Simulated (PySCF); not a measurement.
Gas-phase reaction: (CH3)3SiH + C4H6 (cyclic) → H2CSiH2 + 2 C3H6 (cyclic)

Computed with PySCF (xtb for GFN2) and rigid-rotor harmonic-oscillator thermochemistry at 1 bar. † marks an energy on the PBE0/def2-TZVP geometry and frequencies; other levels use their own. MP2 and CCSD(T) freeze the core. 6-31G* has spherical d functions here. All species are closed-shell singlets. H2CSiH2: computed as isolated molecules; such fragments, hydroxides, amides, oligomers or adducts are transient or little studied in the gas. MP2 isn't extrapolated to the basis-set limit; its ΔH°(298 K) is 268.1 kJ in def2-SVP and 287.0 kJ in def2-TZVPP. CCSD(T) isn't extrapolated to the basis-set limit. The harmonic model lacks anharmonicity and excited electronic states, which grow with temperature; levels with a mode under 35 cm⁻¹ are left out. Internal rotation in (CH3)3SiH is treated as a harmonic vibration of one conformer, which makes the entropy rough.

```tsv
level	ΔE electronic, kJ	ΔH°(298 K), kJ	ΔS°(298 K), J/K	ΔG°(800 K), kJ
CCSD(T)/def2-SVP†	268	262	126	166
GFN2-xTB	151	140	120	48
HF/6-31G*	291	286	127	189
HF/def2-TZVP†	289	283	126	187
MP2/def2-TZVPP†	293	287	126	191
PBE/def2-SVP	271	264	126	167
PBE/def2-TZVP†	272	266	126	170
PBE0/def2-TZVP	283	278	126	181
```
ΔH° is lowest at GFN2-xTB and highest at MP2/def2-TZVPP†. No reference value is set beside these.
